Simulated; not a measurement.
Zero-point energy: PBE against PBE0 for 12 period-3 main-group species (kcal/mol; each level at its own relaxed geometries; where no basis is named, def2-TZVP; DFT functionals carry a dispersion term only where D3 is named).

```
species                                                                quantity    PBE   PBE0  PBE − PBE0
---------------------------------------------------  --------------------------  -----  -----  ----------
H9NSi3 (SMILES N[SiH2][SiH2][SiH3]), singlet         harmonic zero-point energy  51.48  53.12       -1.64
H8OSi3 (SMILES O[SiH2][SiH2][SiH3]), singlet         harmonic zero-point energy  44.22  45.69       -1.47
CH6F2Si2 (SMILES FC[Si@H](F)[SiH3]), singlet         harmonic zero-point energy  40.17  41.62       -1.45
H6O2Si3 (SMILES O1[SiH2]O[SiH2][SiH2]1), singlet     harmonic zero-point energy  37.76  39.17       -1.41
H6O2Si2 (SMILES O[SiH](O)[SiH3]), singlet            harmonic zero-point energy  37.72  39.05       -1.33
ClH5O2Si2 (SMILES O[Si@H](Cl)O[SiH3]), singlet       harmonic zero-point energy  33.49  34.64       -1.15
[C2H5Si]+ (H2C-Si-CH3), singlet                      harmonic zero-point energy  36.07  37.14       -1.06
CH4F2Si (SMILES C[SiH](F)F), singlet                 harmonic zero-point energy  31.29  32.27       -0.98
Cl2H2O2Si2 (SMILES Cl[Si@H]1O[Si@H](Cl)O1), singlet  harmonic zero-point energy  19.16  20.01       -0.85
H4SSi2, [SiH2]1[SiH2]S1 (C2v), singlet               harmonic zero-point energy  21.73  22.53       -0.80
[Cl2HSi]+, singlet                                   harmonic zero-point energy   7.12   7.41       -0.29
BCl3, singlet                                        harmonic zero-point energy   4.67   4.85       -0.17
```

Over these rows PBE lies above PBE0 in 0 and below it in 12. Mean signed difference -1.05 kcal/mol (median -1.11), mean absolute 1.05 kcal/mol. Range: -1.64 (H9NSi3 (SMILES N[SiH2][SiH2][SiH3]), singlet) to -0.17 (BCl3, singlet); the mean absolute value is 3.3 % of the mean PBE0 value.

PBE0 is itself an approximate functional, so these are differences between two approximations. How the rows were picked: each rests on the lowest structure that PBE0 found for a species, here main-group singlets alone, and only if it has the bonds drawn (isomer and cluster sets apart). 109 such values of this class stand on points that pass the checks (modes over 15 cm⁻¹, clear bonding, no singlet with degenerate open orbitals and, where defined, T1 under 0.022 for singlets or 0.03 for open shells and <S²> within 0.1 of the pure value); species with a large T1 in CCSD(T) are not taken. For 104 of them PBE reaches like points (same bonds, angles within 12°, torsions within 30°, angle sums at three-coordinate atoms within 8°) that pass too; the other 5 are left out, so the spread may be understated. These 12, one a species, are a random draw from those not tabulated elsewhere. Differences are taken before rounding.
